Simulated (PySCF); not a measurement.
NMR data simulated for an unnamed compound:

1H NMR (600 MHz, computed): δ 5.43 (br s, 1H).

13C{1H} NMR (computed): δ 137.9 (C, d, J = 18.8 Hz), 136.1 (C, d, J = 15.4 Hz), 124.8 (C, d, J = 606.1 Hz).

- NMR shieldings at B97-2/pcSseg-2/GIAO
- J: B3LYP/pcJ-1
- PBE0-D3(BJ)/def2-SVP structure
- program: PySCF
- no relativistic terms, one conformer, isolated molecule

Referencing at the same level of theory: 1H and 13C vs TMS.

Problem. Which of these does the molecule contain: a three-membered ring, a tert-butyl group, a CF3 group, a CH3CH2 unit, an OH group?

Solution. 
- A three-membered ring: yes.
- A tert-butyl group: no.
- A CF3 group: no.
- A CH3CH2 unit: no.
- An OH group: yes (δH 5.43 (br s)).

The data belong to SMILES c1(O)c(=O)c1F, C3HFO2; they needn't prove each group on their own.

Carbon signals by region: 3 in the sp2 and nitrile region (100–160 ppm).

OH/NH shifts are gas-phase values; hydrogen bonding in solution moves them, usually downfield. Common functionals overestimate the size of one-bond C–F couplings by tens of Hz; these are unscaled. Shifts are as computed. Against solution values, carbons near 30 ppm lie about +4 ppm off and those near 130 ppm about +7 ppm. Of 1211 compounds with measured shifts, 218 miss one by over three times the rms of a fit or turn the order of signals round; such compounds aren't used in these exercises.

Wall times with 7 atoms in the input: B97-2/pcSseg-2 NMR shielding, 17 s; B3LYP/pcJ-1 indirect spin-spin coupling, 18 s. They ran on one thread (processor not recorded). Each time covers all that its run computed.
